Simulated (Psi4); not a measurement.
# UBP86/cc-pVQZ (density fitting, sweep point 3) run of BF2 (SMILES F[B]F)

Aim: the vertical ionisation energy of BF2 at UBP86/cc-pVQZ (density fitting, sweep point 3), from 2 runs. 

The results are computed with Psi4 1.11.

## Step 1: The system as given

The species is BF2 (3 atoms), meant as a doublet with charge 0. SMILES: `F[B]F`. The coordinates come from a PBE0-D4/def2-TZVP relaxation.

Bond lengths: F1–B2 1.306 Å, B2–F3 1.306 Å. Angles: F1–B2–F3 121.1°.

## Step 2: The energy at UBP86/cc-pVQZ (density fitting, sweep point 3)

File input.dat:

```
memory 1600 mb

molecule {
  0 2
  F      0.513100    -1.044300     0.160000
  B      0.279000     0.240500     0.181300
  F     -0.802900     0.738900    -0.354600
  symmetry c1
}

set {
  basis                cc-pVQZ
  reference            uks
  puream               true
  scf_type             df
  dft_radial_points    99
  dft_spherical_points 590
  maxiter              150
}

e_tot, wfn = energy("bp86", return_wfn=True)
print_variables()
```

Run with:

```sh
$ psi4 -i input.dat -o output.dat -n 1
```

output.dat:

```text
[...]
  Running in c1 symmetry.
[...]
  Nuclear repulsion =   55.302284297814481
[...]
  Multiplicity = 2
[...]
  Nalpha       = 12
  Nbeta        = 11
[...]
    Number of basis functions: 165
[...]
   @DF-UKS iter   1:  -224.59032560326605   -3.28488e-01   3.21072e-03 ADIIS/DIIS
[...]
   @DF-UKS iter   7:  -224.67001906686758   -3.16916e-08   7.47953e-07 DIIS
[...]
   @S^2 Observed:                7.519063293E-01
[...]
    Orbital Energies [Eh]
    ---------------------
    Alpha Occupied:
       1A    -24.322211     2A    -24.322133     3A     -6.651514
       4A     -1.170088     5A     -1.145483     6A     -0.545675
       7A     -0.507610     8A     -0.464017     9A     -0.459262
      10A     -0.411942    11A     -0.396261    12A     -0.215126
    Alpha Virtual:
      13A     -0.068346    14A      0.057243    15A      0.067432
      16A      0.099504    17A      0.110966    18A      0.227151
      19A      0.259577    20A      0.269423    21A      0.306921
      22A      0.323351    23A      0.326518    24A      0.341299
      25A      0.538872    26A      0.579564    27A      0.601283
[...]
  @DF-UKS Final Energy:  -224.67001906686758
   => Energetics <=
    Nuclear Repulsion Energy =             55.3022842978144809
    One-Electron Energy =                -421.1073635657481873
    Two-Electron Energy =                 166.1308173354516953
    DFT Exchange-Correlation Energy =     -24.9957571343855811
    Empirical Dispersion Energy =           0.0000000000000000
    VV10 Nonlocal Energy =                  0.0000000000000000
    Total Energy =                       -224.6700190668675816
[...]
 Multipole Moments:
 ------------------------------------------------------------------------------------
     Multipole            Electronic (a.u.)      Nuclear  (a.u.)        Total (a.u.)
 ------------------------------------------------------------------------------------
 L = 1.  Multiply by 2.5417464519 to convert [e a0] to [Debye]
 Dipole X            :          0.2056393           -0.1595680            0.0460714
 Dipole Y            :          0.1607799           -0.1247259            0.0360539
 Dipole Z            :          0.0000000            0.0000000            0.0000000
 Magnitude           :                                                    0.0585018
[...]
```

It took 8.7 s on 1 thread of INTEL XEON PLATINUM 8581C at 2.30GHz (Emerald Rapids), shared host; peak memory 0.94 GiB.

## Step 3: The singlet cation at the same level

File input.dat:

```
memory 1.6 GB

molecule {
  1 1
  F      0.513100    -1.044300     0.160000
  B      0.279000     0.240500     0.181300
  F     -0.802900     0.738900    -0.354600
  symmetry c1
}

set {
  basis cc-pVQZ
  puream true
  scf_type df
  dft_radial_points 99
  dft_spherical_points 590
}

result, w = energy('bp86', return_wfn=True)
```

Run with:

```sh
$ psi4 input.dat output.dat -n 1
```

output.dat:

```text
[...]
  Running in c1 symmetry.
[...]
  Nuclear repulsion =   55.302284297814481
[...]
  Multiplicity = 1
[...]
  Nalpha       = 11
  Nbeta        = 11
[...]
    Number of basis functions: 165
[...]
   @DF-RKS iter   1:  -224.22192645289027    3.99110e-02   2.90504e-03 DIIS/ADIIS
[...]
   @DF-RKS iter   8:  -224.29321775202123   -2.76488e-07   2.51193e-07 DIIS
[...]
    Orbital Energies [Eh]
    ---------------------
    Doubly Occupied:
       1A    -24.662627     2A    -24.662612     3A     -7.075877
       4A     -1.494025     5A     -1.469929     6A     -0.860161
       7A     -0.827346     8A     -0.777966     9A     -0.775622
      10A     -0.723476    11A     -0.708706
[...]
  @DF-RKS Final Energy:  -224.29321775202123
   => Energetics <=
    Nuclear Repulsion Energy =             55.3022842978144809
    One-Electron Energy =                -413.4884063821031646
    Two-Electron Energy =                 158.5079680069988513
    DFT Exchange-Correlation Energy =     -24.6150636747313882
    Empirical Dispersion Energy =           0.0000000000000000
    VV10 Nonlocal Energy =                  0.0000000000000000
    Total Energy =                       -224.2932177520212349
[...]
 Multipole Moments:
 ------------------------------------------------------------------------------------
     Multipole            Electronic (a.u.)      Nuclear  (a.u.)        Total (a.u.)
 ------------------------------------------------------------------------------------
 L = 1.  Multiply by 2.5417464519 to convert [e a0] to [Debye]
 Dipole X            :          1.1489282           -0.1595680            0.9893603
 Dipole Y            :          0.8980112           -0.1247259            0.7732852
 Dipole Z            :          0.0000000            0.0000000            0.0000000
 Magnitude           :                                                    1.2557085
[...]
```

Run time: 6.6 s. Hardware: 1 thread of INTEL XEON PLATINUM 8581C at 2.30GHz (Emerald Rapids), shared host; peak memory 0.94 GiB.

## Step 4: Outcome

At UBP86/cc-pVQZ (density fitting, sweep point 3):

| quantity | value |
| --- | --- |
| doublet BF2: total energy | -224.67002 Eh |
| doublet BF2: dipole moment | 0.15 D |
| doublet BF2: HOMO energy (highest over α and β) | -5.85 eV |
| doublet BF2: LUMO energy (lowest over α and β) | -3.29 eV |
| doublet BF2: ⟨S²⟩ | 0.752 |
| singlet cation: total energy | -224.29322 Eh |
| singlet cation: HOMO energy | -19.28 eV |
| singlet cation: LUMO energy | -14.31 eV |
| singlet cation: HOMO–LUMO gap | 4.97 eV |
| vertical ionisation energy (to the singlet cation) | 10.253 eV |

In words: Removing an electron at fixed nuclei costs 10.25 eV (989 kJ/mol). Only the singlet of the ionised species was computed; a triplet could lie lower.
